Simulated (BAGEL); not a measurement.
# singlet [C2H3O2]− at 6 levels

Aim: a comparison of 6 runs (HF/3-21G, HF/6-31G*, B3LYP/6-31G*, B3LYP/def2-SVPD, PBE0/def2-SVPD, RI-MP2/def2-SVPD) of singlet [C2H3O2]−. 

Program for the calculation: BAGEL 1.2.2.

## (1) Starting point

The species is [C2H3O2]− (7 atoms), meant as a singlet with charge -1. SMILES of the parent species: `[CH2]C(=O)O`. Geometry: relaxed at PBE0-D4/def2-TZVP. This is one conformer, not always the lowest. That shape belongs to the parent species and isn't relaxed for this state.

Bond lengths: C1–C2 1.441 Å, C2–O3 1.211 Å, C2–O4 1.350 Å, C1–H5 1.080 Å, C1–H6 1.081 Å, O4–H7 0.967 Å. Angles: C1–C2–O3 124.6°, C1–C2–O4 112.9°, O3–C2–O4 122.4°, C2–C1–H5 118.0°, C2–C1–H6 121.1°, C2–O4–H7 106.3°, H5–C1–H6 120.9°.

## (2) A single-point energy at HF/3-21G (density fitting with qzvpp-jkfit) (run 1)

Contents of calc.json:

```json
{ "bagel" : [

{
  "title" : "molecule",
  "basis" : "3-21g",
  "df_basis" : "qzvpp-jkfit",
  "angstrom" : true,
  "geometry" : [
    { "atom" : "C", "xyz" : [   -0.514300,    0.928600,    0.016900 ] },
    { "atom" : "C", "xyz" : [   -0.023600,   -0.417400,   -0.139200 ] },
    { "atom" : "O", "xyz" : [   -0.630900,   -1.312700,   -0.683900 ] },
    { "atom" : "O", "xyz" : [    1.205900,   -0.593500,    0.390500 ] },
    { "atom" : "H", "xyz" : [   -1.492200,    1.160900,   -0.377700 ] },
    { "atom" : "H", "xyz" : [    0.077200,    1.684500,    0.513800 ] },
    { "atom" : "H", "xyz" : [    1.439200,   -1.518500,    0.234100 ] }
  ]
},
{ "title" : "hf", "charge" : -1 },
{ "title" : "print", "file" : "orbitals.molden", "orbitals" : true }

]}
```

Run with:

```
$ BAGEL_NUM_THREADS=1 BAGEL calc.json > calc.out
```

The log of the run:

```text
* using 1 threads per process

  ===============================================================
  ===============================================================

  *** Geometry ***

  { "atom" : "C", "xyz" : [     -0.971886,      1.754800,      0.031936 ] },
  { "atom" : "C", "xyz" : [     -0.044598,     -0.788772,     -0.263050 ] },
  { "atom" : "O", "xyz" : [     -1.192228,     -2.480643,     -1.292384 ] },
  { "atom" : "O", "xyz" : [      2.278821,     -1.121552,      0.737938 ] },
  { "atom" : "H", "xyz" : [     -2.819849,      2.193783,     -0.713750 ] },
  { "atom" : "H", "xyz" : [      0.145887,      3.183244,      0.970941 ] },
  { "atom" : "H", "xyz" : [      2.719694,     -2.869549,      0.442385 ] },

  Number of auxiliary basis functions:      358

  Since a DF basis is specified, we compute 2- and 3-index integrals:
    o Being stored without compression. Storage requirement is 0.005 GB

  Number of basis functions:       42
  Number of electrons      :       31

    * METHOD: MOLECULE                             0.07

  *** RHF ***

  === Nuclear Repulsion ===
   113.9257023441

      * DIIS with orbital gradients will be used.

  === RHF iteration (3-21g) ===
      0       -225.69770134          0.03616985           0.01
      1       -225.84240439          0.01881793           0.01
      2       -225.88283091          0.00239606           0.01
      3       -225.88393179          0.00118125           0.01
      4       -225.88416128          0.00021563           0.01
      5       -225.88418181          0.00010387           0.01
      6       -225.88418616          0.00004488           0.01
      7       -225.88418732          0.00001206           0.01
      8       -225.88418736          0.00000574           0.01
      9       -225.88418737          0.00000213           0.01
     10       -225.88418737          0.00000095           0.01
     11       -225.88418737          0.00000021           0.01
     12       -225.88418737          0.00000009           0.01
     13       -225.88418737          0.00000003           0.01
     14       -225.88418737          0.00000001           0.01
     15       -225.88418737          0.00000000           0.01
    * SCF iteration converged.

    * Permanent dipole moment:
           (   -1.029974,     0.785242,    -0.260063) a.u.

    * METHOD: HF                                   0.23

    * METHOD: PRINT                                0.00

  ===============================================================
```

Wall time 0.44 s (1 thread of Arm Neoverse V2, shared host).

## (3) The energy at HF/6-31G(d) (density fitting with qzvpp-jkfit, spherical functions) (run 2)

Contents of job.json:

```json
{ "bagel": [

{
  "title": "molecule",
  "basis": "6-31gs.json",
  "df_basis": "qzvpp-jkfit",
  "angstrom": true,
  "geometry": [
    { "atom": "C", "xyz": [      -0.514300,       0.928600,       0.016900 ] },
    { "atom": "C", "xyz": [      -0.023600,      -0.417400,      -0.139200 ] },
    { "atom": "O", "xyz": [      -0.630900,      -1.312700,      -0.683900 ] },
    { "atom": "O", "xyz": [       1.205900,      -0.593500,       0.390500 ] },
    { "atom": "H", "xyz": [      -1.492200,       1.160900,      -0.377700 ] },
    { "atom": "H", "xyz": [       0.077200,       1.684500,       0.513800 ] },
    { "atom": "H", "xyz": [       1.439200,      -1.518500,       0.234100 ] }
  ]
},

{ "title": "hf", "charge": -1 },

{ "title": "print", "file": "orbitals.molden", "orbitals": true }

]}
```

The basis set 6-31G* is read from a file made from the Basis Set Exchange's data (not shown).

Run with:

```
$ BAGEL_NUM_THREADS=1 BAGEL job.json > job.out
```

The log of the run:

```text
* using 1 threads per process

  ===============================================================
  ===============================================================

  *** Geometry ***

  { "atom" : "C", "xyz" : [     -0.971886,      1.754800,      0.031936 ] },
  { "atom" : "C", "xyz" : [     -0.044598,     -0.788772,     -0.263050 ] },
  { "atom" : "O", "xyz" : [     -1.192228,     -2.480643,     -1.292384 ] },
  { "atom" : "O", "xyz" : [      2.278821,     -1.121552,      0.737938 ] },
  { "atom" : "H", "xyz" : [     -2.819849,      2.193783,     -0.713750 ] },
  { "atom" : "H", "xyz" : [      0.145887,      3.183244,      0.970941 ] },
  { "atom" : "H", "xyz" : [      2.719694,     -2.869549,      0.442385 ] },

  Number of auxiliary basis functions:      358

  Since a DF basis is specified, we compute 2- and 3-index integrals:
    o Being stored without compression. Storage requirement is 0.011 GB

  Number of basis functions:       62
  Number of electrons      :       31

    * METHOD: MOLECULE                             0.09

  *** RHF ***

  === Nuclear Repulsion ===
   113.9257023441

      * DIIS with orbital gradients will be used.

  === RHF iteration (6-31gs.json) ===
      0       -226.89634798          0.02775311           0.02
      1       -227.09181142          0.01577205           0.02
      2       -227.15921933          0.00226360           0.02
      3       -227.16081519          0.00102347           0.02
      4       -227.16114876          0.00018058           0.02
      5       -227.16117013          0.00009930           0.02
      6       -227.16117624          0.00004356           0.02
      7       -227.16117828          0.00000930           0.02
      8       -227.16117833          0.00000477           0.02
      9       -227.16117834          0.00000163           0.02
     10       -227.16117834          0.00000068           0.02
     11       -227.16117834          0.00000019           0.02
     12       -227.16117834          0.00000008           0.02
     13       -227.16117834          0.00000002           0.02
     14       -227.16117834          0.00000001           0.02
    * SCF iteration converged.

    * Permanent dipole moment:
           (   -1.064164,     0.687252,    -0.304428) a.u.

    * METHOD: HF                                   0.34

    * METHOD: PRINT                                0.01

  ===============================================================
```

Wall time 0.58 s (1 thread of Arm Neoverse V2, shared host).

## (4) The energy at B3LYP/6-31G(d) (density fitting with qzvpp-jkfit, spherical functions) (run 3)

Contents of dft.json:

```json
{ "bagel" : [

{
  "title" : "molecule",
  "basis" : "6-31gs.json",
  "df_basis" : "qzvpp-jkfit",
  "angstrom" : true,
  "geometry" : [
    { "atom" : "C", "xyz" : [   -0.514300,    0.928600,    0.016900 ] },
    { "atom" : "C", "xyz" : [   -0.023600,   -0.417400,   -0.139200 ] },
    { "atom" : "O", "xyz" : [   -0.630900,   -1.312700,   -0.683900 ] },
    { "atom" : "O", "xyz" : [    1.205900,   -0.593500,    0.390500 ] },
    { "atom" : "H", "xyz" : [   -1.492200,    1.160900,   -0.377700 ] },
    { "atom" : "H", "xyz" : [    0.077200,    1.684500,    0.513800 ] },
    { "atom" : "H", "xyz" : [    1.439200,   -1.518500,    0.234100 ] }
  ]
},
{
  "title" : "ks",
  "xc_func" : "b3lyp",
  "charge" : -1
},
{
  "title" : "print",
  "file" : "orbitals.molden",
  "orbitals" : true
}

]}
```

The basis set 6-31G* is read from a file made from the Basis Set Exchange's data (not shown).

Run with:

```
$ BAGEL_NUM_THREADS=1 BAGEL dft.json > dft.out
```

The log of the run:

```text
* using 1 threads per process

  ===============================================================
  ===============================================================

  *** Geometry ***

  { "atom" : "C", "xyz" : [     -0.971886,      1.754800,      0.031936 ] },
  { "atom" : "C", "xyz" : [     -0.044598,     -0.788772,     -0.263050 ] },
  { "atom" : "O", "xyz" : [     -1.192228,     -2.480643,     -1.292384 ] },
  { "atom" : "O", "xyz" : [      2.278821,     -1.121552,      0.737938 ] },
  { "atom" : "H", "xyz" : [     -2.819849,      2.193783,     -0.713750 ] },
  { "atom" : "H", "xyz" : [      0.145887,      3.183244,      0.970941 ] },
  { "atom" : "H", "xyz" : [      2.719694,     -2.869549,      0.442385 ] },

  Number of auxiliary basis functions:      358

  Since a DF basis is specified, we compute 2- and 3-index integrals:
    o Being stored without compression. Storage requirement is 0.011 GB

  Number of basis functions:       62
  Number of electrons      :       31

    * METHOD: MOLECULE                             0.09

  *** Kohn-Sham DFT ***

    * Removing 12393 points whose weight is below 1.00e-10
    * Grid points: 91949

  === Nuclear Repulsion ===
   113.9257023441

       - DIIS with orbital gradients will be used.

  === KS iteration (b3lyp / 6-31gs.json) ===
      0       -195.91156569          0.16090590           0.14
      1       -146.57170847          0.18996183           0.14
      2       -195.45127626          0.18443448           0.14
      3       -216.45174159          0.11830198           0.14
      4       -223.91438443          0.10428669           0.14
      5       -224.74737564          0.09528039           0.14
      6       -225.15189928          0.09588768           0.14
      7       -185.99552575          0.26265858           0.15
      8       -227.73975464          0.04622386           0.14
      9       -228.34247597          0.01545195           0.14
     10       -228.41205357          0.00869478           0.14
     11       -228.42944902          0.00384799           0.14
     12       -228.43310299          0.00089327           0.14
     13       -228.43336616          0.00014010           0.14
     14       -228.43337041          0.00005964           0.14
     15       -228.43337101          0.00002546           0.14
     16       -228.43337117          0.00000635           0.14
     17       -228.43337119          0.00000089           0.14
     18       -228.43337119          0.00000066           0.14
     19       -228.43337119          0.00000013           0.14
     20       -228.43337119          0.00000004           0.14
     21       -228.43337119          0.00000001           0.14
    * SCF iteration converged.

    * Permanent dipole moment:
           (   -0.941426,     0.653124,    -0.256302) a.u.

    * METHOD: KS                                   3.37

    * METHOD: PRINT                                0.01

  ===============================================================
```

Run time: 3.6 s. Hardware: 1 thread of Arm Neoverse V2, shared host; peak memory 0.28 GiB.

Runs 4 to 5 aren't shown in full; the table further down has their settings and results.

## (5) A single-point energy at RI-MP2/def2-SVPD (density fitting with qzvpp-jkfit) (run 6)

Contents of calc.json:

```json
{ "bagel" : [

{
  "title" : "molecule",
  "basis" : "def2-svpd.json",
  "df_basis" : "qzvpp-jkfit",
  "angstrom" : true,
  "geometry" : [
    { "atom" : "C", "xyz" : [      -0.514300,       0.928600,       0.016900 ] },
    { "atom" : "C", "xyz" : [      -0.023600,      -0.417400,      -0.139200 ] },
    { "atom" : "O", "xyz" : [      -0.630900,      -1.312700,      -0.683900 ] },
    { "atom" : "O", "xyz" : [       1.205900,      -0.593500,       0.390500 ] },
    { "atom" : "H", "xyz" : [      -1.492200,       1.160900,      -0.377700 ] },
    { "atom" : "H", "xyz" : [       0.077200,       1.684500,       0.513800 ] },
    { "atom" : "H", "xyz" : [       1.439200,      -1.518500,       0.234100 ] }
  ]
},

{ "title" : "hf", "charge" : -1 },

{ "title" : "mp2", "charge" : -1, "ncore" : 4 }

]}
```

The basis set def2-SVPD is read from a file made from the Basis Set Exchange's data (not shown).

Run with:

```
$ BAGEL_NUM_THREADS=1 BAGEL calc.json > calc.out
```

The log of the run:

```text
* using 1 threads per process

  ===============================================================
  ===============================================================

  *** Geometry ***

  { "atom" : "C", "xyz" : [     -0.971886,      1.754800,      0.031936 ] },
  { "atom" : "C", "xyz" : [     -0.044598,     -0.788772,     -0.263050 ] },
  { "atom" : "O", "xyz" : [     -1.192228,     -2.480643,     -1.292384 ] },
  { "atom" : "O", "xyz" : [      2.278821,     -1.121552,      0.737938 ] },
  { "atom" : "H", "xyz" : [     -2.819849,      2.193783,     -0.713750 ] },
  { "atom" : "H", "xyz" : [      0.145887,      3.183244,      0.970941 ] },
  { "atom" : "H", "xyz" : [      2.719694,     -2.869549,      0.442385 ] },

  Number of auxiliary basis functions:      358

  Since a DF basis is specified, we compute 2- and 3-index integrals:
    o Being stored without compression. Storage requirement is 0.035 GB

  Number of basis functions:      110
  Number of electrons      :       31

    * METHOD: MOLECULE                             0.12

  *** RHF ***

  === Nuclear Repulsion ===
   113.9257023441

      * DIIS with orbital gradients will be used.

  === RHF iteration (def2-svpd.json) ===
      0       -226.69303870          0.02216431           0.04
      1       -226.92076666          0.01454745           0.04
      2       -227.02616477          0.00186282           0.04
      3       -227.02805600          0.00103946           0.04
      4       -227.02867323          0.00016139           0.04
      5       -227.02870049          0.00008458           0.04
      6       -227.02870785          0.00004042           0.04
      7       -227.02871087          0.00000765           0.04
      8       -227.02871098          0.00000273           0.04
      9       -227.02871099          0.00000109           0.04
     10       -227.02871099          0.00000037           0.04
     11       -227.02871099          0.00000021           0.04
     12       -227.02871099          0.00000004           0.04
     13       -227.02871099          0.00000002           0.04
     14       -227.02871099          0.00000001           0.05
    * SCF iteration converged.

    * Permanent dipole moment:
           (   -1.058720,     0.620913,    -0.320941) a.u.

    * METHOD: HF                                   0.71

  *** RHF ***

  === Nuclear Repulsion ===
   113.9257023441

      * DIIS with orbital gradients will be used.

  === RHF iteration (def2-svpd.json) ===
      0       -227.02871099          0.00000000           0.04
    * SCF iteration converged.

    * Permanent dipole moment:
           (   -1.058720,     0.620913,    -0.320941) a.u.

  === DF-MP2 calculation ===

    * freezing 4 orbitals
    * 3-index integral transformation done
    * assembly done

      MP2 correlation energy:   -0.6766733204      0.05

      MP2 total energy:       -227.7053843078

    * METHOD: MP2                                  0.14

  ===============================================================
```

It took 1.1 s on 1 thread of Arm Neoverse V2, shared host; peak memory 0.11 GiB.

## (6) All runs side by side

```
run                                                                 level  frozen core orbitals  energy (Eh)  HOMO energy (eV)  LUMO energy (eV)  HOMO–LUMO gap (eV)  wall time
  1                           HF/3-21G (density fitting with qzvpp-jkfit)                     –  -225.884187             -0.77             12.58               13.35     0.44 s
  2     HF/6-31G* (density fitting with qzvpp-jkfit, spherical functions)                     –  -227.161178             -0.97             11.34               12.31     0.58 s
  3  B3LYP/6-31G* (density fitting with qzvpp-jkfit, spherical functions)                     –  -228.433371              2.13              7.48                5.36      3.6 s
  4                    B3LYP/def2-SVPD (density fitting with qzvpp-jkfit)                     –  -228.325907              0.97              4.43                3.46      6.3 s
  5                     PBE0/def2-SVPD (density fitting with qzvpp-jkfit)                     –  -228.069765              0.80              4.72                3.92      6.6 s
  6                   RI-MP2/def2-SVPD (density fitting with qzvpp-jkfit)                     4  -227.705384                 –                 –                   –      1.1 s
```

## (7) Results

| quantity | value |
| --- | --- |
| run 6: total energy | -227.70538 Eh |
| run 6: correlation energy (4 core orbitals frozen) | -676.7 mEh |

What this shows: Over runs 1, 2, 3, 4, 5 the HOMO–LUMO gap runs from 3.46 eV (B3LYP/def2-SVPD) to 13.35 eV (HF/3-21G). The two ends differ in method and basis. The empty levels of an anion lie above zero and hang on the basis. Totals of different functionals can't be ranked against each other. In runs 3, 4, 5 the HOMO lies above zero, so the outermost electron may be held by the basis alone. All runs together took 19 s, the longest 6.6 s.
